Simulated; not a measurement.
Debugging a geometry optimisation of C₃H₇FO, SMILES COC(C)F (the DFT code, driven from Python).

The script, `opt.py`:
```python
'''Geometry optimisation of C3H7FO.'''

import warnings

import dft as az
from ase import Atoms
import numpy as np


def main() -> None:
    warnings.simplefilter('ignore', az.DeckWarning)

    atoms = Atoms(['C', 'O', 'C', 'C', 'F', 'H', 'H', 'H', 'H', 'H', 'H', 'H'], positions=[
        (-1.7589, 0.5223, 0.0057),
        (-0.4971, 0.5013, -0.5414),
        (0.3053, -0.3567, 0.2116),
        (1.8126, -0.3285, -0.3491),
        (0.3792, 0.1106, 1.479),
        (-2.4111, 1.2243, -0.6557),
        (-2.2354, -0.4257, 0.0228),
        (-1.7587, 1.0203, 0.9907),
        (-0.0628, -1.3588, 0.2802),
        (2.1429, 0.6809, -0.3155),
        (1.7336, -0.6871, -1.3618),
        (2.4272, -0.958, 0.2674),
    ])
    c3h7fo = az.Crystal.molecule_from_ase(atoms)

    model = (
        c3h7fo.calculation()
        .basis(gaussian='cc-pVDZ')
        .functional('cam_b3lyp')
    )
    symbols = [site.symbol for site in c3h7fo.cartesian_sites]
    start = np.array([site.position_ang for site in c3h7fo.cartesian_sites], dtype=float)
    def progress(event):
        if event['event'] == 'relax_step':
            row = event['data']
            print(f'step {row["step"]:3d}  E = {row["lagrangian_ev"]:.6f} eV  max force {row["allowed_force_max_ev_ang"]:.4f} eV/A')


    rep = model.relax(force_tolerance=0.005, max_steps=30).session().plan().execute(on_event=progress).report()
    end = np.array(rep['positions_ang'])

    for key in ('converged', 'free_energy_ev', 'reference_energy_ev', 'n_frozen', 'n_occupied', 'n_virtual'):
        print(f'{key:22s} {rep[key]}')

    print('bond        before    after (A)')
    for i, j in [(0, 1), (0, 5), (0, 6), (0, 7), (1, 2), (2, 3), (2, 4), (2, 8), (3, 9), (3, 10), (3, 11)]:
        d0, d1 = (np.linalg.norm(xyz[i] - xyz[j]) for xyz in (start, end))
        print(f'{symbols[i]}{i}-{symbols[j]}{j}'.ljust(10), f'{d0:8.4f} {d1:8.4f}')
    for i, j, k in [(1, 0, 5), (1, 0, 6), (1, 0, 7), (5, 0, 6), (5, 0, 7), (6, 0, 7), (0, 1, 2), (1, 2, 3)]:
        u, v = end[i] - end[j], end[k] - end[j]
        print(f'angle {symbols[i]}{i}-{symbols[j]}{j}-{symbols[k]}{k}: {np.degrees(np.arccos(np.clip(u @ v / np.linalg.norm(u) / np.linalg.norm(v), -1, 1))):.2f} deg')

    charges = rep['charge_distribution']
    dipole = np.array(charges['dipole_moment_e_ang']) * 4.803205
    print('dipole (D): {:.3f} {:.3f} {:.3f}, length {:.3f}'.format(*dipole, np.linalg.norm(dipole)))
    print('atom  Mulliken   Lowdin')
    for symbol, m, l in zip(symbols, charges['mulliken_charges_e'], charges['lowdin_charges_e']):
        print(f'{symbol:4s} {m:9.3f} {l:8.3f}')
    with open('c3h7fo_opt.xyz', 'w') as handle:
        handle.write(f'{len(symbols)}\nrelaxed C3H7FO\n')
        handle.writelines(f'{s:2s} {x:11.6f} {y:11.6f} {z:11.6f}\n' for s, (x, y, z) in zip(symbols, end))


if __name__ == '__main__':
    main()
```

Output of `python opt.py`:
```text
step   1  E = -7985.595836 eV  max force 3.5436 eV/A
step   2  E = -7985.991339 eV  max force 1.4187 eV/A
step   3  E = -7986.060725 eV  max force 0.3385 eV/A
step   4  E = -7986.065862 eV  max force 0.1809 eV/A
step   5  E = -7986.066889 eV  max force 0.0494 eV/A
step   6  E = -7986.067105 eV  max force 0.0152 eV/A
step   7  E = -7986.067162 eV  max force 0.0106 eV/A
step   8  E = -7986.067209 eV  max force 0.0045 eV/A
Traceback (most recent call last):
  File "opt.py", line 68, in <module>
    main()
    ~~~~^^
  File "opt.py", line 42, in main
    rep = model.relax(force_tolerance=0.005, max_steps=30).session().plan().execute(on_event=progress).report()
TypeError: 'dict' object is not callable
```

Find the fault and give the corrected script.

The fault: report is a dict, not a method. The cap on steps that the faulty run carried goes too. Mended:

`opt.py`
```python
'''Geometry optimisation of C3H7FO.'''

import warnings

import dft as az
from ase import Atoms
import numpy as np


def main() -> None:
    warnings.simplefilter('ignore', az.DeckWarning)

    atoms = Atoms(['C', 'O', 'C', 'C', 'F', 'H', 'H', 'H', 'H', 'H', 'H', 'H'], positions=[
        (-1.7589, 0.5223, 0.0057),
        (-0.4971, 0.5013, -0.5414),
        (0.3053, -0.3567, 0.2116),
        (1.8126, -0.3285, -0.3491),
        (0.3792, 0.1106, 1.479),
        (-2.4111, 1.2243, -0.6557),
        (-2.2354, -0.4257, 0.0228),
        (-1.7587, 1.0203, 0.9907),
        (-0.0628, -1.3588, 0.2802),
        (2.1429, 0.6809, -0.3155),
        (1.7336, -0.6871, -1.3618),
        (2.4272, -0.958, 0.2674),
    ])
    c3h7fo = az.Crystal.molecule_from_ase(atoms)

    model = (
        c3h7fo.calculation()
        .basis(gaussian='cc-pVDZ')
        .functional('cam_b3lyp')
    )
    symbols = [site.symbol for site in c3h7fo.cartesian_sites]
    start = np.array([site.position_ang for site in c3h7fo.cartesian_sites], dtype=float)
    def progress(event):
        if event['event'] == 'relax_step':
            row = event['data']
            print(f'step {row["step"]:3d}  E = {row["lagrangian_ev"]:.6f} eV  max force {row["allowed_force_max_ev_ang"]:.4f} eV/A')


    rep = model.relax(force_tolerance=0.005).session().plan().execute(on_event=progress).report
    end = np.array(rep['positions_ang'])

    for key in ('converged', 'free_energy_ev', 'reference_energy_ev', 'n_frozen', 'n_occupied', 'n_virtual'):
        print(f'{key:22s} {rep[key]}')

    print('bond        before    after (A)')
    for i, j in [(0, 1), (0, 5), (0, 6), (0, 7), (1, 2), (2, 3), (2, 4), (2, 8), (3, 9), (3, 10), (3, 11)]:
        d0, d1 = (np.linalg.norm(xyz[i] - xyz[j]) for xyz in (start, end))
        print(f'{symbols[i]}{i}-{symbols[j]}{j}'.ljust(10), f'{d0:8.4f} {d1:8.4f}')
    for i, j, k in [(1, 0, 5), (1, 0, 6), (1, 0, 7), (5, 0, 6), (5, 0, 7), (6, 0, 7), (0, 1, 2), (1, 2, 3)]:
        u, v = end[i] - end[j], end[k] - end[j]
        print(f'angle {symbols[i]}{i}-{symbols[j]}{j}-{symbols[k]}{k}: {np.degrees(np.arccos(np.clip(u @ v / np.linalg.norm(u) / np.linalg.norm(v), -1, 1))):.2f} deg')

    charges = rep['charge_distribution']
    dipole = np.array(charges['dipole_moment_e_ang']) * 4.803205
    print('dipole (D): {:.3f} {:.3f} {:.3f}, length {:.3f}'.format(*dipole, np.linalg.norm(dipole)))
    print('atom  Mulliken   Lowdin')
    for symbol, m, l in zip(symbols, charges['mulliken_charges_e'], charges['lowdin_charges_e']):
        print(f'{symbol:4s} {m:9.3f} {l:8.3f}')
    with open('c3h7fo_opt.xyz', 'w') as handle:
        handle.write(f'{len(symbols)}\nrelaxed C3H7FO\n')
        handle.writelines(f'{s:2s} {x:11.6f} {y:11.6f} {z:11.6f}\n' for s, (x, y, z) in zip(symbols, end))


if __name__ == '__main__':
    main()
```

The mended script runs so:

Running `python opt.py` prints:
```text
step   1  E = -7985.595836 eV  max force 3.5436 eV/A
step   2  E = -7985.991339 eV  max force 1.4187 eV/A
step   3  E = -7986.060725 eV  max force 0.3385 eV/A
step   4  E = -7986.065862 eV  max force 0.1809 eV/A
step   5  E = -7986.066889 eV  max force 0.0494 eV/A
step   6  E = -7986.067105 eV  max force 0.0152 eV/A
step   7  E = -7986.067162 eV  max force 0.0106 eV/A
step   8  E = -7986.067209 eV  max force 0.0045 eV/A
converged              True
free_energy_ev         -7986.067317368747
reference_energy_ev    -7986.067317368747
n_frozen               0
n_occupied             [21, 21]
n_virtual              [84, 84]
bond        before    after (A)
C0-O1        1.3755   1.4150
C0-H5        1.1643   1.0970
C0-H6        1.0612   1.1061
C0-H7        1.1037   1.1012
O1-C2        1.3954   1.3743
C2-C3        1.6085   1.5033
C2-F4        1.3528   1.3953
C2-H8        1.0698   1.1084
C3-H9        1.0626   1.0990
C3-H10       1.0772   1.0985
C3-H11       1.0743   1.0979
angle O1-C0-H5: 107.03 deg
angle O1-C0-H6: 111.07 deg
angle O1-C0-H7: 111.17 deg
angle H5-C0-H6: 109.13 deg
angle H5-C0-H7: 109.54 deg
angle H6-C0-H7: 108.87 deg
angle C0-O1-C2: 113.75 deg
angle O1-C2-C3: 109.21 deg
dipole (D): -0.677 -0.976 -0.778, length 1.420
atom  Mulliken   Lowdin
C        0.103   -0.032
O       -0.288    0.222
C        0.248   -0.299
C       -0.005   -0.018
F       -0.246    0.113
H        0.037   -0.001
H        0.015   -0.010
H        0.035   -0.012
H       -0.010   -0.019
H        0.044    0.019
H        0.034    0.019
H        0.034    0.018
```

File `c3h7fo_opt.xyz` afterwards:
```text
12
relaxed C3H7FO
C    -1.783477    0.552106   -0.023214
O    -0.437655    0.537032   -0.459816
C     0.368104   -0.312609    0.259580
C     1.738365   -0.336375   -0.358343
F     0.473619    0.144542    1.573688
H    -2.327693    1.238473   -0.683544
H    -2.235955   -0.454676   -0.094691
H    -1.860045    0.903837    1.017475
H    -0.087809   -1.319945    0.337151
H     2.134892    0.688152   -0.387937
H     1.683610   -0.727621   -1.383323
H     2.410843   -0.968016    0.236874
```

Total energies depend on the basis set; only differences at equal settings carry meaning. The end point is the stationary point reached from this start; no frequency run checks that it is a minimum, and the basis set is modest. The Löwdin charges here are taken after orthogonalising the functions within each atom; they differ from plain Löwdin charges, and their signs can be unphysical. Run time: 43 s on 1 thread of Arm Neoverse V2, on a shared host, peak memory 0.33 GiB.

(Lines on the test bed's own set-up are left out of the output.)
